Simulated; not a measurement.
A nudged elastic band was laid between two geometries of C$_{3}$H$_{8}$FN (13 atoms, charge 0, multiplicity 1).

These are results of an electronic-structure code, RKS B3LYP-D4/STO-3G, not measurements.

```json
{
  "movable images": "5",
  "climbing image": "yes",
  "spring": "5.0 eV/Å²",
  "optimiser": "quadratic models (default)",
  "start path": "IDPP",
  "force threshold": "0.03 eV/Å",
  "iteration limit": "60",
  "end points": "relaxed"
}
```

Initial state:

```xyz
13
Properties=species:S:1:pos:R:3
C -1.758 0.257 -0.785
N -0.591 -0.571 -0.282
C 0.425 0.346 0.385
C 1.652 -0.515 0.851
F 0.851 1.390 -0.468
H -1.457 1.109 -1.428
H -2.308 0.656 0.085
H -2.433 -0.401 -1.358
H -0.104 -0.925 -1.158
H -0.088 0.786 1.280
H 1.307 -1.300 1.540
H 2.139 -0.987 -0.015
H 2.386 0.122 1.368
```

Final state:

```xyz
13
Properties=species:S:1:pos:R:3
C -1.087 -0.184 -1.229
N -1.171 -0.274 0.279
C 0.003 0.454 0.939
C 1.446 -0.006 0.479
F -0.154 1.828 0.699
H -0.203 -0.684 -1.675
H -1.066 0.882 -1.509
H -1.997 -0.643 -1.655
H -1.031 -1.298 0.523
H -0.099 0.234 2.036
H 1.547 -1.097 0.587
H 1.628 0.270 -0.569
H 2.205 0.482 1.108
```

(1) What changes between the two ends?

(2) What energy profile does the band end with?

(3) What is the geometry of the highest image?

(4) What are the harmonic wavenumbers there?

Answers

(1) No bond is made or broken. The dihedral H9–N2–C3–F5 goes from 57 to -178°.

(2) The run converged. The highest image is number 3 of 0 to 6, 5.8 kcal/mol above the first end and 2.2 kcal/mol above the last; the last end lies 3.6 kcal/mol above the first. A vibrational analysis at the climbing image gives one clearly imaginary mode, 114i cm⁻¹: a first-order saddle point. Limits of this set-up: minimal basis.

```csv
image,path coordinate (Å),energy (kcal/mol),dihedral H9–N2–C3–F5 (°)
0,0.00,0.0,57
1,0.91,1.4,78
2,1.83,4.3,102
3,2.74,5.8,127
4,3.50,5.1,148
5,4.26,4.0,167
6,5.01,3.6,-178
```

(3) 
```xyz
13
Properties=species:S:1:pos:R:3:forces:R:3
C -1.486 0.177 -1.047 0.00 0.01 0.00
N -0.931 -0.535 0.173 0.00 -0.01 0.00
C 0.192 0.325 0.817 0.00 0.00 0.02
C 1.615 -0.299 0.564 0.00 -0.01 0.00
F 0.140 1.641 0.336 0.00 0.01 -0.01
H -0.725 0.459 -1.804 0.00 0.00 0.00
H -2.008 1.092 -0.723 0.00 0.00 -0.01
H -2.219 -0.498 -1.522 0.00 0.00 0.00
H -0.422 -1.378 -0.225 0.00 0.00 0.00
H -0.005 0.331 1.924 0.00 0.00 0.00
H 1.648 -1.321 0.971 0.00 0.00 0.00
H 1.834 -0.332 -0.514 0.00 0.00 0.00
H 2.388 0.304 1.065 0.00 0.00 0.00
```

(4) 114i, 203, 214, 283, 359, 425, 593, 776, 932, 994, 1088, 1131, 1178, 1192, 1230, 1298, 1409, 1474, 1546, 1570, 1583, 1660, 1670, 1676, 1678, 3223, 3261, 3306, 3420, 3470, 3480, 3482, 3544 cm⁻¹.

Run time: 72 s on 1 thread of Arm Neoverse V2, with other jobs on the host, peak memory 0.099 GiB.
